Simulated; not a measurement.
What does this script print? It uses the Python package of the program (0.2.0).

`run_conformers.py`:
```python
"""Conformer energies of C3H5ClO2."""

import dft as az
from rdkit import Chem
from rdkit.Chem import AllChem

rd = Chem.AddHs(Chem.MolFromSmiles("O=C(O)CCCl"))
ids = list(AllChem.EmbedMultipleConfs(rd, numConfs=20, randomSeed=613, pruneRmsThresh=0.4))
field = [energy for _, energy in AllChem.MMFFOptimizeMoleculeConfs(rd)]
distinct = {round(e, 2): i for i, e in zip(ids, field)}
chosen = sorted(distinct.items())[:5]
found = []
for force_field, index in chosen:
    c3h5clo2 = az.Crystal.molecule()
    for atom, xyz in zip(rd.GetAtoms(), rd.GetConformer(index).GetPositions()):
        c3h5clo2 = c3h5clo2.atom(atom.GetSymbol(), xyz.round(5).tolist())
    calc = (
        c3h5clo2.calculation()
        .basis(gaussian="6-31G*")  # the orbital basis, by name
        .functional("b3lyp", dispersion="d4")
    )
    found.append(calc.run(threads=1, backend="cpu").report["free_energy_ev"])
print("conformer   MMFF (kcal/mol)   this level (kJ/mol)")
for (force_field, index), e in zip(chosen, found):
    print(f"{index:9d} {force_field - chosen[0][0]:17.2f} {96.485332 * (e - min(found)):17.3f}")
```

```console
$ python run_conformers.py
conformer   MMFF (kcal/mol)   this level (kJ/mol)
        6              0.00             0.000
        3              1.65             0.986
        7              2.49             5.238
```

Reading the output:
- The conformers keep their force-field geometries.
- b3lyp holds the VWN-RPA fit, as in Gaussian; the form of ORCA and Turbomole is b3lyp5.
- Hardware and time: 14 s on 1 thread of Arm Neoverse V1, with other jobs on the host, peak memory 0.33 GiB.
